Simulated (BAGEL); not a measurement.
# HF/def2-SVP (density fitting with cc-pvqz-jkfit) run of C3H5NO (acrylamide)

Aim: the vertical ionisation energy of C3H5NO (acrylamide) at HF/def2-SVP (density fitting with cc-pvqz-jkfit), from 2 runs. 

The calculation is run with BAGEL 1.2.2.

4 further runs of the same task are left out: 3 that didn't finish, 1 set aside as unsound or not needed. Runs told in other sessions of the task aren't counted.

### 1 The system as given

The species is C3H5NO (10 atoms), meant as a singlet with charge 0. SMILES: `C=CC(N)=O`. Geometry: relaxed at PBE0-D4/def2-TZVP. This is one conformer, not always the lowest.

Bond lengths: C1–C2 1.325 Å, C2–C3 1.490 Å, C3–N4 1.358 Å, C3–O5 1.214 Å, C1–H6 1.083 Å, C1–H7 1.085 Å, C2–H8 1.087 Å, N4–H9 1.005 Å, N4–H10 1.003 Å. Some angles: C1–C2–C3 120.4°, C2–C3–N4 114.4°, C2–C3–O5 123.2°, N4–C3–O5 122.4°, C1–C2–H8 121.1°, C3–C2–H8 118.5°, C2–C1–H6 121.9°, C2–C1–H7 119.5°, C3–N4–H9 118.5°, C3–N4–H10 122.2°.

### 2 A single-point energy at HF/def2-SVP (density fitting with cc-pvqz-jkfit)

Contents of job.json:

```json
{ "bagel" : [

{
  "title" : "molecule",
  "basis" : "svp",
  "df_basis" : "cc-pvqz-jkfit",
  "angstrom" : true,
  "geometry" : [
    { "atom" : "C", "xyz" : [      -0.558600,      -0.299760,       1.693560 ] },
    { "atom" : "C", "xyz" : [       0.225020,       0.037950,       0.680540 ] },
    { "atom" : "C", "xyz" : [      -0.272440,      -0.052300,      -0.720640 ] },
    { "atom" : "N", "xyz" : [       0.631540,       0.322960,      -1.661880 ] },
    { "atom" : "O", "xyz" : [      -1.390460,      -0.428740,      -1.006250 ] },
    { "atom" : "H", "xyz" : [      -0.221030,      -0.243200,       2.721170 ] },
    { "atom" : "H", "xyz" : [      -1.568270,      -0.643650,       1.496300 ] },
    { "atom" : "H", "xyz" : [       1.240620,       0.385630,       0.848750 ] },
    { "atom" : "H", "xyz" : [       0.359560,       0.286490,      -2.628460 ] },
    { "atom" : "H", "xyz" : [       1.554040,       0.634620,      -1.423100 ] }
  ]
},

{
  "title" : "hf"
},

{
  "title" : "print",
  "file" : "orbitals.molden",
  "orbitals" : true
}

]}
```

Run with:

```bash
$ BAGEL_NUM_THREADS=1 BAGEL job.json > job.out
```

Output:

```text
* using 1 threads per process

  ===============================================================
  ===============================================================

  *** Geometry ***

  { "atom" : "C", "xyz" : [     -1.055601,     -0.566464,      3.200365 ] },
  { "atom" : "C", "xyz" : [      0.425226,      0.071715,      1.286034 ] },
  { "atom" : "C", "xyz" : [     -0.514837,     -0.098833,     -1.361812 ] },
  { "atom" : "N", "xyz" : [      1.193438,      0.610306,     -3.140498 ] },
  { "atom" : "O", "xyz" : [     -2.627589,     -0.810201,     -1.901537 ] },
  { "atom" : "H", "xyz" : [     -0.417686,     -0.459581,      5.142266 ] },
  { "atom" : "H", "xyz" : [     -2.963601,     -1.216322,      2.827597 ] },
  { "atom" : "H", "xyz" : [      2.344432,      0.728735,      1.603905 ] },
  { "atom" : "H", "xyz" : [      0.679470,      0.541388,     -4.967070 ] },
  { "atom" : "H", "xyz" : [      2.936710,      1.199258,     -2.689269 ] },

  Number of auxiliary basis functions:      785

  Since a DF basis is specified, we compute 2- and 3-index integrals:
    o Being stored without compression. Storage requirement is 0.057 GB

  Number of basis functions:       95
  Number of electrons      :       38

    * METHOD: MOLECULE                             1.22

  *** RHF ***

  === Nuclear Repulsion ===
   163.6231842798

      * DIIS with orbital gradients will be used.

  === RHF iteration (svp) ===
      0       -245.40604201          0.01730843           0.23
      1       -245.56976636          0.01063933           0.23
      2       -245.63585263          0.00226055           0.22
      3       -245.63917961          0.00089772           0.22
      4       -245.63971705          0.00015019           0.22
      5       -245.63975873          0.00009052           0.22
      6       -245.63977054          0.00003974           0.22
      7       -245.63977451          0.00000833           0.22
      8       -245.63977459          0.00000392           0.22
      9       -245.63977460          0.00000170           0.22
     10       -245.63977460          0.00000061           0.22
     11       -245.63977460          0.00000021           0.21
     12       -245.63977460          0.00000010           0.22
     13       -245.63977460          0.00000003           0.22
     14       -245.63977460          0.00000001           0.22
     15       -245.63977460          0.00000001           0.22
    * SCF iteration converged.

    * Permanent dipole moment:
           (   -1.412450,    -0.481186,    -0.288197) a.u.

    * METHOD: HF                                   3.96

    * METHOD: PRINT                                0.03

  ===============================================================
```

Wall time 5.4 s (1 thread of Arm Neoverse N1, shared host); peak memory 0.18 GiB.

### 3 The doublet cation, same level

Changes to job.json since step 2:

```diff
@@ -21,11 +21,5 @@
 
-{
-  "title" : "hf"
-},
+{ "title" : "rohf", "charge" : 1, "nopen" : 1 },
 
-{
-  "title" : "print",
-  "file" : "orbitals.molden",
-  "orbitals" : true
-}
+{ "title" : "print", "file" : "orbitals.molden", "orbitals" : true }
```

Run with:

```bash
$ BAGEL_NUM_THREADS=1 BAGEL job.json > job.out
```

Output:

```text
* using 1 threads per process

  ===============================================================
  ===============================================================

  *** Geometry ***

  { "atom" : "C", "xyz" : [     -1.055601,     -0.566464,      3.200365 ] },
  { "atom" : "C", "xyz" : [      0.425226,      0.071715,      1.286034 ] },
  { "atom" : "C", "xyz" : [     -0.514837,     -0.098833,     -1.361812 ] },
  { "atom" : "N", "xyz" : [      1.193438,      0.610306,     -3.140498 ] },
  { "atom" : "O", "xyz" : [     -2.627589,     -0.810201,     -1.901537 ] },
  { "atom" : "H", "xyz" : [     -0.417686,     -0.459581,      5.142266 ] },
  { "atom" : "H", "xyz" : [     -2.963601,     -1.216322,      2.827597 ] },
  { "atom" : "H", "xyz" : [      2.344432,      0.728735,      1.603905 ] },
  { "atom" : "H", "xyz" : [      0.679470,      0.541388,     -4.967070 ] },
  { "atom" : "H", "xyz" : [      2.936710,      1.199258,     -2.689269 ] },

  Number of auxiliary basis functions:      785

  Since a DF basis is specified, we compute 2- and 3-index integrals:
    o Being stored without compression. Storage requirement is 0.057 GB

  Number of basis functions:       95
  Number of electrons      :       38

    * METHOD: MOLECULE                             1.27

  *** Open-shell HF ***

  === Nuclear Repulsion ===
   163.6231842798

      * DIIS with orbital gradients will be used.

  === ROHF iteration (svp) ===
      0       -245.06036113          0.03370283           0.47
      1       -245.19271611          0.02460333           0.47
      2       -245.23553966          0.01859010           0.45
      3       -245.29086502          0.00217214           0.45
      4       -245.29331742          0.00101222           0.44
      5       -245.29462167          0.00067832           0.44
      6       -245.29519407          0.00022549           0.44
      7       -245.29526613          0.00011405           0.44
      8       -245.29527219          0.00004584           0.44
      9       -245.29526973          0.00002673           0.43
     10       -245.29526960          0.00000975           0.44
     11       -245.29526781          0.00000391           0.44
     12       -245.29526806          0.00000165           0.45
     13       -245.29526786          0.00000062           0.43
     14       -245.29526788          0.00000032           0.44
     15       -245.29526788          0.00000017           0.44
     16       -245.29526789          0.00000011           0.44
     17       -245.29526789          0.00000005           0.44
     18       -245.29526789          0.00000003           0.45
     19       -245.29526789          0.00000001           0.45
     20       -245.29526789          0.00000001           0.44
    * SCF iteration converged.

    * S^2 (ROHF) is 0.7500

    * Permanent dipole moment:
           (   -1.531436,    -0.406734,    -2.205753) a.u.

    * METHOD: ROHF                                 9.79

    * METHOD: PRINT                                0.04

  ===============================================================
```

It took 11 s on 1 thread of Arm Neoverse N1, shared host; peak memory 0.18 GiB.

### 4 What came out

Level: HF/def2-SVP (density fitting with cc-pvqz-jkfit).

```
                                          quantity          value
                      singlet C3H5NO: total energy  -245.63977 Eh
                     singlet C3H5NO: dipole moment         3.86 D
                       singlet C3H5NO: HOMO energy      -10.62 eV
                       singlet C3H5NO: LUMO energy        3.05 eV
                     singlet C3H5NO: HOMO–LUMO gap       13.67 eV
                      doublet cation: total energy  -245.29527 Eh
                              doublet cation: ⟨S²⟩          0.750
vertical ionisation energy (to the doublet cation)       9.375 eV
```

The vertical ionisation energy comes to 9.37 eV (216 kcal/mol). −ε(HOMO) before ionisation, 10.62 eV, is 1.24 eV above this ionisation energy.
